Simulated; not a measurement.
Input file for the program: R-B2PLYP/def2-TZVPPD on CH4 (SMILES C). Files ending in .json are basis or fitting sets from the Basis Set Exchange.

Input:
```yaml
crystal:
  periodic: [false, false, false]
  atoms:
    - {symbol: C, position_ang: [0.13631089, 0.14782572, -0.19393894]}
    - {symbol: H, position_ang: [-0.86372106, 0.55475764, -0.04579590]}
    - {symbol: H, position_ang: [0.82235242, 0.58571681, 0.52953990]}
    - {symbol: H, position_ang: [0.11510911, -0.93379335, -0.06693690]}
    - {symbol: H, position_ang: [0.47309810, 0.38527346, -1.20189512]}
basis:
  gaussian:
    orbitals: def2-TZVPPD.json
hamiltonian:
  xc: {name: B2PLYP}
magnetization: {spin_polarized: false}
correlation: {electrons: outside_noble_gas}
scf: {lower_state_search: off}
```

Program output:

```
WARN dft: RAYON_NUM_THREADS=1 ignored (pool sized by the plan → 1); use --threads N
Functional definition: B2PLYP
these checks for a lower state are left out or cut short: stability, starts, cluster_reference, orbital_swaps, neighbouring_geometries, increment
integrals: 0.05 GiB planned
575 factors; integrals over basis functions are off by at most 1.0e-3 eV
mean field: 0.22 GiB planned
mean field evaluation 1: about -1097.1503 eV, gradient 3.6e1 eV
mean field evaluation 2: about -1097.1492 eV, gradient 3.6e1 eV
mean field evaluation 4: about -1099.9719 eV, gradient 6.7e-1 eV
mean field evaluation 8: about -1099.9735 eV, gradient 9.7e-4 eV
mean field -1099.97351704 eV, -40.4232811623 hartree, gradient 6.4e-7 eV, S^2 0.000000; 0 other end points of the search recorded, 0 dependent functions left out
1 core orbitals not correlated
reference -1099.97362951 eV, -40.4232852955 hartree; 4, 4 occupied and 100, 100 virtual orbitals, 575 factors
second order -6.46405359 eV of doubles, -0.00000000 eV of singles
Total energy: -1101.71892398 eV, -40.4874236842 hartree
Checks for a lower state left out: stability, starts, cluster_reference, orbital_swaps, neighbouring_geometries, increment
```

The calculation finished and met its thresholds.

Cost: roughly 0.8 core-seconds.
